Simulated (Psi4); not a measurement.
# SiPH5 (SMILES [SiH3]P) at MP3/def2-SVPD

What is the energy change on altering one bond length of SiPH5 at MP3/def2-SVPD? 

Program for the calculation: Psi4 1.11.

**1. The structure to begin with**

SiPH5: 7 atoms, total charge 0, spin state singlet. SMILES: `[SiH3]P`. The coordinates come from a GFN2-xTB relaxation.

Bond lengths: Si1–P2 2.234 Å, Si1–H3 1.462 Å, Si1–H4 1.462 Å, Si1–H5 1.465 Å, P2–H6 1.383 Å, P2–H7 1.383 Å. Angles: Si1–P2–H6 95.7°, Si1–P2–H7 95.8°, P2–Si1–H3 106.9°, P2–Si1–H4 106.8°, P2–Si1–H5 113.1°, H6–P2–H7 92.2°, H3–Si1–H4 111.1°, H3–Si1–H5 109.5°, H4–Si1–H5 109.5°.

**2. A single-point energy at MP3/def2-SVPD**

input.in reads:

```
memory 1.6 GB

molecule system {
  Si
  P 1 R2
  H 1 R3 2 A3
  H 1 R4 3 A4 2 D4
  H 1 R5 3 A5 4 D5
  H 2 R6 1 A6 3 D6
  H 2 R7 6 A7 1 D7

  R2 = 2.234185
  R3 = 1.46213
  A3 = 106.8596
  R4 = 1.462168
  A4 = 111.05503
  D4 = 116.07187
  R5 = 1.464997
  A5 = 109.50707
  D5 = 121.03128
  R6 = 1.382955
  A6 = 95.66174
  D6 = -73.9219
  R7 = 1.383264
  A7 = 92.23632
  D7 = 96.08387
  symmetry c1
  no_reorient
  no_com
}

set basis def2-SVPD
set puream true
set e_convergence 1e-09
set d_convergence 1e-08
set scf_type pk
set num_frozen_docc 10
set mp_type conv

E, wfn = energy('mp3', return_wfn=True)
```

Launch:

```sh
$ psi4 -n 1 input.in input.out
```

input.out:

```text
[...]
  Running in c1 symmetry.
[...]
  Nuclear repulsion =   91.502962128020997
[...]
  Multiplicity = 1
[...]
  Nalpha       = 17
  Nbeta        = 17
[...]
    Number of basis functions: 88
[...]
   @RHF iter   1:  -632.33960575221954   -4.26348e-01   1.94493e-03 ADIIS/DIIS
[...]
   @RHF iter  10:  -632.37945437703752   -1.08002e-11   6.62777e-09 DIIS
[...]
    Orbital Energies [Eh]
    ---------------------
    Doubly Occupied:
       1A    -79.906860     2A    -68.762377     3A     -7.477216
       4A     -6.133055     5A     -5.376216     6A     -5.375835
       7A     -5.374801     8A     -4.243465     9A     -4.243127
      10A     -4.243010    11A     -0.864440    12A     -0.706425
      13A     -0.539193    14A     -0.504585    15A     -0.486198
      16A     -0.448327    17A     -0.367203
[...]
  @RHF Final Energy:  -632.37945437703752
   => Energetics <=
    Nuclear Repulsion Energy =             91.5029621280209966
    One-Electron Energy =               -1057.6601691518503685
    Two-Electron Energy =                 333.7777526467918960
    Total Energy =                       -632.3794543770375185
[...]
 Multipole Moments:
 ------------------------------------------------------------------------------------
     Multipole            Electronic (a.u.)      Nuclear  (a.u.)        Total (a.u.)
 ------------------------------------------------------------------------------------
 L = 1.  Multiply by 2.5417464519 to convert [e a0] to [Debye]
 Dipole X            :         -1.1479652            1.3792791            0.2313139
 Dipole Y            :          0.6737789           -0.8088635           -0.1350846
 Dipole Z            :          3.0307482           -3.2357305           -0.2049822
 Magnitude           :                                                    0.3373006
[...]
	SCS-MP2 Total Energy (a.u.)        :  -632.63557274219033
	SOS-MP2 Total Energy (a.u.)        :  -632.64185508132084
[...]
	SOS-PI-MP2 Total Energy (a.u.)     :  -632.66203975088104
[...]
	MP2 Total Energy (a.u.)            :  -632.62300806392932
[...]
	SCS-MP3 Total Energy (a.u.)        :  -632.64576150073083
[...]
	MP3 Total Energy (a.u.)            :  -632.66376309809129
[...]
```

It took 8.4 s on 1 thread of AMD EPYC 7B13 (Zen 3), shared host; peak memory 0.61 GiB.

**3. The distorted shape**

h5psi.dat reads:

```
memory 1600 MB

molecule {
  0 1
  Si    -0.323532    -1.377020    -0.699467
  P      1.378608    -1.024590     0.704133
  H     -1.508202    -1.618410     0.122793
  H      0.018378    -2.559800    -1.488177
  H     -0.573212    -0.246560    -1.597207
  H      0.664680     1.260240     1.387120
  H      2.247058    -0.526680    -0.250487
  symmetry c1
}

set basis def2-SVPD
set reference rhf
set puream true
set e_convergence 1e-09
set d_convergence 1e-08
set scf_type pk
set num_frozen_docc 10
set mp_type conv

energy('mp3')
```

Launch:

```sh
$ psi4 -n 1 h5psi.dat h5psi.out
```

h5psi.out:

```text
[...]
  Running in c1 symmetry.
[...]
  Nuclear repulsion =   88.210948712949431
[...]
  Multiplicity = 1
[...]
  Nalpha       = 17
  Nbeta        = 17
[...]
    Number of basis functions: 88
[...]
   @RHF iter   1:  -632.17677654013346   -6.19956e-01   2.27649e-03 DIIS/ADIIS
[...]
   @RHF iter  12:  -632.24836112208664   -8.07177e-12   4.19297e-09 DIIS
[...]
    Orbital Energies [Eh]
    ---------------------
    Doubly Occupied:
       1A    -79.964865     2A    -68.773181     3A     -7.528425
       4A     -6.144053     5A     -5.426209     6A     -5.425717
       7A     -5.424733     8A     -4.254578     9A     -4.254014
      10A     -4.253896    11A     -0.850122    12A     -0.707209
      13A     -0.523782    14A     -0.508193    15A     -0.479738
      16A     -0.400116    17A     -0.344191
[...]
  @RHF Final Energy:  -632.24836112208664
   => Energetics <=
    Nuclear Repulsion Energy =             88.2109487129494312
    One-Electron Energy =               -1050.3925741853574891
    Two-Electron Energy =                 329.9332643503215081
    Total Energy =                       -632.2483611220866351
[...]
 Multipole Moments:
 ------------------------------------------------------------------------------------
     Multipole            Electronic (a.u.)      Nuclear  (a.u.)        Total (a.u.)
 ------------------------------------------------------------------------------------
 L = 1.  Multiply by 2.5417464519 to convert [e a0] to [Debye]
 Dipole X            :          2.5417527           -2.5229856            0.0187671
 Dipole Y            :         -2.2811649            1.8329292           -0.4482357
 Dipole Z            :          1.8410299           -2.3985951           -0.5575651
 Magnitude           :                                                    0.7156440
[...]
	SCS-MP2 Total Energy (a.u.)        :  -632.52085650624610
	SOS-MP2 Total Energy (a.u.)        :  -632.52872522029122
[...]
	SOS-PI-MP2 Total Energy (a.u.)     :  -632.55029168938393
[...]
	MP2 Total Energy (a.u.)            :  -632.50511907815587
[...]
	SCS-MP3 Total Energy (a.u.)        :  -632.53255191924382
[...]
	MP3 Total Energy (a.u.)            :  -632.55190073014649
[...]
```

Wall time 9.3 s (1 thread of AMD EPYC 7B13 (Zen 3), shared host); peak memory 0.6 GiB.

**4. What came out**

Level: MP3/def2-SVPD, 10 core orbitals frozen.

| quantity | value |
| --- | --- |
| first shape: total energy | -632.66376 Eh |
| first shape: HOMO energy (Hartree–Fock orbitals) | -9.99 eV |
| first shape: LUMO energy (Hartree–Fock orbitals) | 2.26 eV |
| first shape: HOMO–LUMO gap (Hartree–Fock orbitals) | 12.25 eV |
| first shape: correlation energy (10 core orbitals frozen) | -284.3 mEh |
| distorted shape: total energy | -632.55190 Eh |
| distorted shape: HOMO energy (Hartree–Fock orbitals) | -9.37 eV |
| distorted shape: LUMO energy (Hartree–Fock orbitals) | -0.21 eV |
| distorted shape: HOMO–LUMO gap (Hartree–Fock orbitals) | 9.16 eV |
| distorted shape: correlation energy (10 core orbitals frozen) | -303.5 mEh |
| energy change with the P2–H6 bond stretched from 1.383 to 2.489 Å | 3.044 eV |

In words: One bond (distorted shape) is far stretched, which a spin-restricted single reference describes badly; perturbation theory on it can break down and give far too much correlation. With the P2–H6 bond stretched from 1.383 to 2.489 Å the energy rises by 3.04 eV (70 kcal/mol). The first shape isn't relaxed at this level, so the change isn't measured from a minimum. A restricted reference can't describe the breaking bond well at this length.
